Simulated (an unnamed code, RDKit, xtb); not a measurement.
# Isomers of C4H8FN, a sample narrowed down

Which of a sample of isomers of C4H8FN is the most stable in the gas at 298.15 K, and what are its properties? The sample is small against all isomers, and the most stable one of this formula need not be in it.

Plan: many cheap relaxations first (GFN2-xTB), then density-functional screening, relaxation at r2SCAN-D4/def2-SVP, vibrations (at GFN2-xTB) and a final energy. The numbers are computed, not measured.

### 1 Drawing up candidates

Isomers were taken from a list of plausible structures; this is a sample, not all of them. That gives 5 candidates.

```
label               SMILES     spin
 c203           NC1(F)CCC1  singlet
 c244    N[C@@H]1CC[C@H]1F  singlet
 c540   N[C@H]1C[C@H](F)C1  singlet
 c732   N[C@@H]1CC[C@@H]1F  singlet
 c911  N[C@H]1C[C@@H](F)C1  singlet
```

Candidates are built by distance geometry, with a force field where one applies, in up to four conformers (letters a to d).

### 2 First filter: tight binding

All 9 starts are relaxed the same way. One of them, c911b (taken from a list of positional isomers, embedded by distance geometry and MMFF94), in full:

start.xyz reads:

```xyz
14
c911b
C     -0.684848     0.890012    -0.044315
C      0.344069     2.051960     0.050496
C      0.985320     1.360480     1.252806
C      0.294870     0.038446     0.825345
F      0.591768     1.863612     2.446026
N     -1.834067     1.244713     0.773897
H     -1.615780     1.556065     1.730951
H     -2.402115     1.976466     0.345772
H     -0.893479     0.490584    -1.044659
H      0.980084     2.100950    -0.845806
H     -0.006233     3.066613     0.180001
H      2.066724     1.271060     1.198996
H      0.983824    -0.606829     0.237890
H     -0.108523    -0.565323     1.638754
```

Launch:

```console
$ xtb start.xyz --gfn 2 --opt
```

The log of the run, cut to the lines that bear on the results:

```text
* xtb version 6.7.1
[...]
          :  # basis functions                  32          :
[...]
          :  # electrons                        36          :
[...]
          :  Hamiltonian                  GFN2-xTB          :
[...]
          :  net charge                          0          :
          :  unpaired electrons                  0          :
[...]
   *** convergence criteria satisfied after 10 iterations ***
[...]
   *** GEOMETRY OPTIMIZATION CONVERGED AFTER 22 ITERATIONS ***
[...]
   *** convergence criteria satisfied after 3 iterations ***
[...]
         ::                     SUMMARY                     ::
         :::::::::::::::::::::::::::::::::::::::::::::::::::::
         :: total energy             -20.276126392952 Eh    ::
         :: gradient norm              0.000375061029 Eh/a0 ::
         :: HOMO-LUMO gap             10.467776279367 eV    ::
         ::.................................................::
         :: SCC energy               -20.485064042212 Eh    ::
         :: -> isotropic ES            0.025328572911 Eh    ::
         :: -> anisotropic ES          0.002924820295 Eh    ::
         :: -> anisotropic XC          0.006481387025 Eh    ::
         :: -> dispersion             -0.007463610379 Eh    ::
         :: repulsion energy           0.208937649260 Eh    ::
         :: add. restraining           0.000000000000 Eh    ::
         :: total charge              -0.000000000000 e     ::
         :::::::::::::::::::::::::::::::::::::::::::::::::::::
[...]
        18        2.0000           -0.3765367             -10.2461 (HOMO)
        19                          0.0081470               0.2217 (LUMO)
[...]
     #   Z          covCN         q      C6AA      α(0)
     1   6 C        3.972     0.052    19.639     6.296
     2   6 C        3.973    -0.088    22.094     6.678
     3   6 C        3.850     0.145    18.222     6.072
     4   6 C        3.976    -0.082    21.988     6.662
     5   9 F        0.783    -0.258    11.854     4.067
     6   7 N        2.629    -0.335    28.622     7.946
     7   1 H        0.860     0.148     1.416     1.864
     8   1 H        0.860     0.143     1.447     1.885
     9   1 H        0.924     0.036     2.503     2.474
    10   1 H        0.925     0.035     2.519     2.482
    11   1 H        0.925     0.055     2.262     2.352
    12   1 H        0.924     0.039     2.468     2.457
    13   1 H        0.925     0.044     2.396     2.421
    14   1 H        0.925     0.067     2.115     2.274
[...]
     #   Z sym  total        # sym  WBO       # sym  WBO       # sym  WBO
 ---------------------------------------------------------------------------
     1   6 C    3.981 --     6 N    1.041     4 C    0.986     9 H    0.969
                             2 C    0.965
     2   6 C    3.989 --     3 C    0.990    10 H    0.982    11 H    0.976
                             1 C    0.965
     3   6 C    3.898 --     2 C    0.990     4 C    0.990    12 H    0.967
                             5 F    0.928
     4   6 C    3.989 --     3 C    0.990     1 C    0.986    13 H    0.981
                            14 H    0.973
     5   9 F    1.006 --     3 C    0.928
     6   7 N    3.035 --     1 C    1.041     8 H    0.963     7 H    0.962
     7   1 H    0.978 --     6 N    0.962
     8   1 H    0.979 --     6 N    0.963
     9   1 H    0.999 --     1 C    0.969
[...]
molecular dipole:
                 x           y           z       tot (Debye)
 q only:       -0.462      -0.066      -0.623
   full:       -0.333       0.245      -0.700       2.066
molecular quadrupole (traceless):
[...]
          | TOTAL ENERGY              -20.276126392952 Eh   |
          | GRADIENT NORM               0.000375061029 Eh/α |
          | HOMO-LUMO GAP              10.467776279367 eV   |
           -------------------------------------------------
[...]
```

### 3 Distinct minima at GFN2-xTB

9 of the 9 relaxations converged; the search merged 2 into others by its test of bonds and energy. 7 distinct structures remain:

```
label  start         SMILES after     spin  energy (kcal/mol)
c203a  drawn           NC1(F)CCC1  singlet                0.0
c203b  drawn           NC1(F)CCC1  singlet                4.1
c244b  drawn    N[C@@H]1CC[C@H]1F  singlet                6.7
c911b  drawn  N[C@H]1C[C@@H](F)C1  singlet                6.8
c540a  drawn   N[C@H]1C[C@H](F)C1  singlet                7.3
c244a  drawn    N[C@@H]1CC[C@H]1F  singlet                7.8
c732b  drawn   N[C@@H]1CC[C@@H]1F  singlet                7.9
```

### 4 Screening with a density functional

A choice of the minima (the low ones first, few conformers of a pattern, up to a cap) and the lowest that fell apart get a single point at r2SCAN-D4/def2-SVP on the tight-binding geometry, and one at HF/STO-3G for comparison. Some singlets are also tried as triplets at the same geometry (label ending in t). The first, c203a:

input.yaml reads:

```yaml
crystal:
  periodic: [false, false, false]
  atoms:
    - {symbol: C, position_ang: [-2.300431, -0.671578, 0.445352]}
    - {symbol: C, position_ang: [-1.670086, 0.490536, -0.331652]}
    - {symbol: C, position_ang: [-2.877792, 1.368204, 0.039286]}
    - {symbol: C, position_ang: [-3.583575, 0.143764, 0.646396]}
    - {symbol: F, position_ang: [-2.517200, -1.805383, -0.380805]}
    - {symbol: N, position_ang: [-1.628694, -1.039010, 1.628981]}
    - {symbol: H, position_ang: [-0.716815, -1.435002, 1.431507]}
    - {symbol: H, position_ang: [-2.168350, -1.703621, 2.171508]}
    - {symbol: H, position_ang: [-1.587770, 0.276550, -1.394074]}
    - {symbol: H, position_ang: [-0.707671, 0.813301, 0.056092]}
    - {symbol: H, position_ang: [-2.640650, 2.132109, 0.774566]}
    - {symbol: H, position_ang: [-3.390978, 1.825894, -0.802410]}
    - {symbol: H, position_ang: [-3.892327, 0.236137, 1.684220]}
    - {symbol: H, position_ang: [-4.408238, -0.234191, 0.047624]}
basis:
  gaussian:
    orbitals: def2-SVP
hamiltonian:
  xc: {name: r2SCAN}
  dispersion: d4
scf:
  lower_state_search: off
output: {orbitals: {seedname: orbitals}}
```

Launch:

```console
$ dft run input.yaml --threads 2 --pin off --max-ram 5220MiB --events-out events.jsonl --progress --plain --runs-dir runs
```

The log of the run, cut to the lines that bear on the results:

```text
Warning: RAYON_NUM_THREADS=2 ignored (pool sized by the plan → 2); use --threads N
Functional definition: r2SCAN
  name "r2SCAN"
[...]
1416 factors; their error is unknown
[...]
mean field -8473.89824175 eV, -311.4100165697 hartree, gradient 3.3e-6 eV, S^2 0.000000; 0 other end points of the search recorded, 0 dependent functions left out
reference -8473.89825164 eV, -311.4100169332 hartree; 24, 24 occupied and 100, 100 virtual orbitals, 1416 factors
Total energy: -8473.96836390 eV, -311.4125935111 hartree
Checks for a lower state left out: stability, starts, cluster_reference, orbital_swaps, neighbouring_geometries, increment
```

Wall time 2.1 s (2 threads of Intel Xeon Platinum 8488C (Sapphire Rapids), shared host); peak memory 0.17 GiB.

Relative energies in kcal/mol, each column from its lowest structure that stays in one piece:

```
 label               SMILES     spin  GFN2-xTB  HF/STO-3G  r2SCAN-D4/def2-SVP
 c203a           NC1(F)CCC1  singlet       0.0        0.0                 0.0
 c203b           NC1(F)CCC1  singlet       4.1        1.2                 5.3
 c244b    N[C@@H]1CC[C@H]1F  singlet       6.7        4.2                10.5
 c244a    N[C@@H]1CC[C@H]1F  singlet       7.8        4.8                10.8
 c911b  N[C@H]1C[C@@H](F)C1  singlet       6.8        4.4                10.8
 c732b   N[C@@H]1CC[C@@H]1F  singlet       7.9        5.2                11.5
 c540a   N[C@H]1C[C@H](F)C1  singlet       7.3        5.6                12.9
c244bt    N[C@@H]1CC[C@H]1F  triplet         –          –               155.9
c203at           NC1(F)CCC1  triplet         –          –               167.5
```

### 5 Refinement at r2SCAN-D4/def2-SVP

5 candidates are relaxed at r2SCAN-D4/def2-SVP (chosen among the lowest in one piece, one conformer a pattern). The first, c203a:

Changes to input.yaml since step 4:

```diff
@@ -23,4 +23,5 @@
   dispersion: d4
+relax:
+  f_tol: 0.006
 scf:
-  lower_state_search: off
-output: {orbitals: {seedname: orbitals}}
+  lower_state_search: "off"
```

Launch:

```console
$ dft run input.yaml --threads 2 --pin off --max-ram 5220MiB --events-out events.jsonl --progress --plain --runs-dir runs
```

The log of the run, cut to the lines that bear on the results:

```text
Warning: RAYON_NUM_THREADS=2 ignored (pool sized by the plan → 2); use --threads N
[...]
[... 2 set-up lines as earlier in the session ...]
[...]
1416 factors; their error is unknown
[...]
mean field -8473.89823899 eV, -311.4100164684 hartree, gradient 2.6e-6 eV, S^2 0.000000; 0 other end points of the search recorded, 0 dependent functions left out
[...]
reference -8473.89824888 eV, -311.4100168320 hartree; 24, 24 occupied and 100, 100 virtual orbitals, 1416 factors
relax step   1: F+E_penalty+E_count = -8473.96835125 eV  Δ(F+E_penalty+E_count) = +0.000e0 eV  max|allowed force component| = 5.576e-1 eV/Å  Δτ_max = 0.0000 Å  (18 SCF iters, accepted)
[...]
relax step   3: F+E_penalty+E_count = -8474.00983515 eV  Δ(F+E_penalty+E_count) = -9.745e-3 eV  max|allowed force component| = 1.444e-1 eV/Å  Δτ_max = 0.0445 Å  (19 SCF iters, accepted)
[...]
Atom 5 at    -1.638870    -0.860021     1.671439 Å, force    -0.000341    -0.000770    -0.000875 eV/Å
Atom 6 at    -0.703341    -1.242423     1.530506 Å, force    -0.000329     0.000157    -0.000116 eV/Å
Atom 7 at    -2.152957    -1.505550     2.271702 Å, force     0.000063     0.000220    -0.000317 eV/Å
Atom 8 at    -1.878346     0.223017    -1.486219 Å, force     0.000522    -0.000569    -0.000116 eV/Å
Atom 9 at    -0.655871     0.700598    -0.250559 Å, force     0.000443    -0.000011    -0.000470 eV/Å
Atom 10 at    -2.455895     1.895675     1.051959 Å, force     0.000197     0.000321     0.000391 eV/Å
Atom 11 at    -3.294138     2.066941    -0.526643 Å, force     0.000049    -0.000439    -0.000084 eV/Å
Atom 12 at    -4.130925     0.069728     1.526274 Å, force    -0.000608    -0.000193     0.000073 eV/Å
Atom 13 at    -4.306792    -0.217821    -0.244536 Å, force    -0.000160    -0.000810     0.000310 eV/Å
Dipole moment:     0.061095     0.082887     0.148930 e Å
Checks for a lower state left out: stability, starts, cluster_reference, orbital_swaps, neighbouring_geometries, increment
```

Wall time 30 s (2 threads of Intel Xeon Platinum 8488C (Sapphire Rapids), shared host); peak memory 0.18 GiB.

Energy change by step (eV): 0.0000, -0.0317, -0.0415, -0.0591, -0.0715, -0.0781, -0.0808, -0.0812, -0.0813, -0.0813.

After the run. Bond lengths: C1–C2 1.538 Å, C2–C3 1.549 Å, C1–C4 1.538 Å, C3–C4 1.549 Å, C1–F5 1.406 Å, C1–N6 1.415 Å, N6–H7 1.020 Å, N6–H8 1.020 Å, C2–H9 1.100 Å, C2–H10 1.101 Å, C3–H11 1.100 Å, C3–H12 1.100 Å, C4–H13 1.101 Å, C4–H14 1.100 Å. Some angles: C1–C2–C3 87.6°, C2–C1–C4 89.5°, C2–C1–F5 113.9°, C2–C1–N6 112.9°, C4–C1–F5 113.9°, C4–C1–N6 112.9°, F5–C1–N6 111.9°, C2–C3–C4 88.7°, C1–C4–C3 87.6°, C1–C2–H9 109.6°.

### 6 The relaxed candidates

```
label     spin  r2SCAN-D4/def2-SVP (kcal/mol)  r2SCAN-D4/def2-SVP, relaxed (kcal/mol)  time
c203a  singlet                            0.0                                     0.0  30 s
c244b  singlet                           10.5                                    10.1  33 s
c911b  singlet                           10.8                                    10.8  33 s
c732b  singlet                           11.5                                    11.8  42 s
c540a  singlet                           12.9                                    13.0  44 s
```

c203a: Bond lengths: C1–C2 1.538 Å, C2–C3 1.549 Å, C1–C4 1.538 Å, C3–C4 1.549 Å, C1–F5 1.406 Å, C1–N6 1.415 Å, N6–H7 1.020 Å, N6–H8 1.020 Å, C2–H9 1.100 Å, C2–H10 1.101 Å, C3–H11 1.100 Å, C3–H12 1.100 Å, C4–H13 1.101 Å, C4–H14 1.100 Å. Some angles: C1–C2–C3 87.6°, C2–C1–C4 89.5°, C2–C1–F5 113.9°, C2–C1–N6 112.9°, C4–C1–F5 113.9°, C4–C1–N6 112.9°, F5–C1–N6 111.9°, C2–C3–C4 88.7°, C1–C4–C3 87.6°, C1–C2–H9 109.6°.

c244b: Bond lengths: C1–C2 1.548 Å, C2–C3 1.548 Å, C1–C4 1.545 Å, C3–C4 1.532 Å, C4–F5 1.377 Å, C1–N6 1.437 Å, N6–H7 1.020 Å, N6–H8 1.021 Å, C1–H9 1.106 Å, C2–H10 1.100 Å, C2–H11 1.103 Å, C3–H12 1.102 Å, C3–H13 1.100 Å, C4–H14 1.108 Å. Some angles: C1–C2–C3 88.4°, C2–C1–C4 86.6°, C2–C1–N6 118.6°, C4–C1–N6 124.2°, C2–C3–C4 87.1°, C1–C4–C3 89.1°, C1–C4–F5 117.8°, C3–C4–F5 118.0°, C1–C2–H10 117.8°, C1–C2–H11 110.5°.

c911b: Bond lengths: C1–C2 1.564 Å, C2–C3 1.532 Å, C1–C4 1.545 Å, C3–C4 1.533 Å, C3–F5 1.378 Å, C1–N6 1.440 Å, N6–H7 1.021 Å, N6–H8 1.020 Å, C1–H9 1.104 Å, C2–H10 1.102 Å, C2–H11 1.103 Å, C3–H12 1.105 Å, C4–H13 1.101 Å, C4–H14 1.103 Å. Some angles: C1–C2–C3 87.2°, C2–C1–C4 88.0°, C2–C1–N6 123.1°, C4–C1–N6 116.9°, C2–C3–C4 89.6°, C2–C3–F5 116.7°, C4–C3–F5 116.5°, C1–C4–C3 87.8°, C1–C2–H10 120.1°, C1–C2–H11 109.9°.

c732b: Bond lengths: C1–C2 1.549 Å, C2–C3 1.552 Å, C1–C4 1.556 Å, C3–C4 1.533 Å, C4–F5 1.380 Å, C1–N6 1.448 Å, N6–H7 1.022 Å, N6–H8 1.022 Å, C1–H9 1.104 Å, C2–H10 1.101 Å, C2–H11 1.100 Å, C3–H12 1.101 Å, C3–H13 1.102 Å, C4–H14 1.105 Å. Some angles: C1–C2–C3 89.3°, C2–C1–C4 86.9°, C2–C1–N6 112.4°, C4–C1–N6 115.2°, C2–C3–C4 87.7°, C1–C4–C3 89.7°, C1–C4–F5 115.2°, C3–C4–F5 116.7°, C1–C2–H10 115.2°, C1–C2–H11 112.4°.

### 7 Harmonic analysis of the finalists

The lowest few go on as finalists. In this search the thermal terms come from GFN2-xTB at its own nearest minimum. The first, c203a:

start.xyz reads:

```xyz
14
c203a
C     -2.301736    -0.699080     0.432161
C     -1.711496     0.436843    -0.419935
C     -2.812977     1.357002     0.162318
C     -3.615310     0.091221     0.553505
F     -2.431924    -1.918420    -0.255382
N     -1.638870    -0.860021     1.671439
H     -0.703341    -1.242423     1.530506
H     -2.152957    -1.505550     2.271702
H     -1.878346     0.223017    -1.486219
H     -0.655871     0.700598    -0.250559
H     -2.455895     1.895675     1.051959
H     -3.294138     2.066941    -0.526643
H     -4.130925     0.069728     1.526274
H     -4.306792    -0.217821    -0.244536
```

Launch:

```console
$ xtb start.xyz --gfn 2 --ohess tight
```

The log of the run, cut to the lines that bear on the results:

```text
* xtb version 6.7.1
[...]
          :  # basis functions                  32          :
[...]
          :  # electrons                        36          :
[...]
          :  Hamiltonian                  GFN2-xTB          :
[...]
          :  net charge                          0          :
          :  unpaired electrons                  0          :
[...]
   *** convergence criteria satisfied after 9 iterations ***
[...]
   *** GEOMETRY OPTIMIZATION CONVERGED AFTER 15 ITERATIONS ***
[...]
   *** convergence criteria satisfied after 3 iterations ***
[...]
         ::                     SUMMARY                     ::
         :::::::::::::::::::::::::::::::::::::::::::::::::::::
         :: total energy             -20.286971276220 Eh    ::
         :: gradient norm              0.000177469429 Eh/a0 ::
         :: HOMO-LUMO gap             10.910181055002 eV    ::
         ::.................................................::
         :: SCC energy               -20.499625029235 Eh    ::
         :: -> isotropic ES            0.030247161545 Eh    ::
         :: -> anisotropic ES          0.001313129777 Eh    ::
         :: -> anisotropic XC          0.006890842711 Eh    ::
         :: -> dispersion             -0.007537021273 Eh    ::
         :: repulsion energy           0.212653753015 Eh    ::
         :: add. restraining           0.000000000000 Eh    ::
         :: total charge              -0.000000000000 e     ::
         :::::::::::::::::::::::::::::::::::::::::::::::::::::
[...]
        18        2.0000           -0.4000741             -10.8866 (HOMO)
        19                          0.0008677               0.0236 (LUMO)
[...]
molecular dipole:
                 x           y           z       tot (Debye)
 q only:        0.101       0.633       0.423
   full:        0.119       0.361       0.361       1.333
molecular quadrupole (traceless):
[...]
          | TOTAL ENERGY              -20.286971276220 Eh   |
          | TOTAL ENTHALPY            -20.162594629800 Eh   |
          | TOTAL FREE ENERGY         -20.199254569627 Eh   |
          | GRADIENT NORM               0.000177483535 Eh/α |
[...]
```

### 8 Thermal terms of the finalists

As xtb prints them, at 298.15 K, with its own treatment of low modes:

```
label               SMILES     spin  lowest mode (cm⁻¹)  zero-point (kcal/mol)  G − E (kcal/mol)
c203a           NC1(F)CCC1  singlet                  72                   73.6              55.0
c244b    N[C@@H]1CC[C@H]1F  singlet                 101                   73.9              55.3
c911b  N[C@H]1C[C@@H](F)C1  singlet                  69                   73.9              55.2
c732b   N[C@@H]1CC[C@@H]1F  singlet                  42                   73.9              55.2
c540a   N[C@H]1C[C@H](F)C1  singlet                  49                   73.8              55.1
```

### 9 The final energy

Each finalist gets a single point at CCSD(T)/def2-SVP + MP2/def2-TZVPP - MP2/def2-SVP.

c203a, CCSD(T)/def2-SVP:

input.yaml reads:

```yaml
crystal:
  periodic: [false, false, false]
  atoms:
    - symbol: C
      position_ang: [-2.301736, -0.699080, 0.432161]
    - symbol: C
      position_ang: [-1.711496, 0.436843, -0.419935]
    - symbol: C
      position_ang: [-2.812977, 1.357002, 0.162318]
    - symbol: C
      position_ang: [-3.615310, 0.091221, 0.553505]
    - symbol: F
      position_ang: [-2.431924, -1.918420, -0.255382]
    - symbol: "N"
      position_ang: [-1.638870, -0.860021, 1.671439]
    - symbol: H
      position_ang: [-0.703341, -1.242423, 1.530506]
    - symbol: H
      position_ang: [-2.152957, -1.505550, 2.271702]
    - symbol: H
      position_ang: [-1.878346, 0.223017, -1.486219]
    - symbol: H
      position_ang: [-0.655871, 0.700598, -0.250559]
    - symbol: H
      position_ang: [-2.455895, 1.895675, 1.051959]
    - symbol: H
      position_ang: [-3.294138, 2.066941, -0.526643]
    - symbol: H
      position_ang: [-4.130925, 0.069728, 1.526274]
    - symbol: H
      position_ang: [-4.306792, -0.217821, -0.244536]
basis:
  gaussian:
    orbitals: def2-SVP
correlation:
  method: ccsd_t
  frozen_orbitals: {F: 1, C: 1, "N": 1, H: 0}
```

Launch:

```console
$ dft run input.yaml --threads 2 --pin off --max-ram 5220MiB --events-out events.jsonl --progress --plain --runs-dir runs
```

The log of the run, cut to the lines that bear on the results:

```text
Warning: RAYON_NUM_THREADS=2 ignored (pool sized by the plan → 2); use --threads N
Functional definition: HF
  name "HF"
[...]
1272 factors; integrals over basis functions are off by at most 1.2e-3 eV
[...]
mean field -8429.03294775 eV, -309.7612474261 hartree, gradient 2.4e-6 eV, S^2 0.000000; 0 other end points of the search recorded, 0 dependent functions left out
6 core orbitals not correlated: weight in the atoms' cores, before any rotation towards them, 1.000 or more for the frozen orbitals, at most 0.000 for the correlated occupied ones
reference -8429.03294775 eV, -309.7612474261 hartree; 18, 18 occupied and 100, 100 virtual orbitals, 1272 factors
second order -24.77654961 eV of doubles, -0.00000000 eV of singles
cycle   1  -25.54794914 eV  change   -7.7e-1 eV  update   9.8e-2
[...]
cycle   9  -26.25817815 eV  change    2.3e-6 eV  update   1.4e-5
perturbative correction -0.75686736 eV, -0.0278143624 hartree
Total energy: -8456.04799326 eV, -310.7540320372 hartree
```

It took 31 s on 2 threads of Intel Xeon Platinum 8488C (Sapphire Rapids), shared host; peak memory 0.86 GiB.

(Continued in part 2 of 2.)
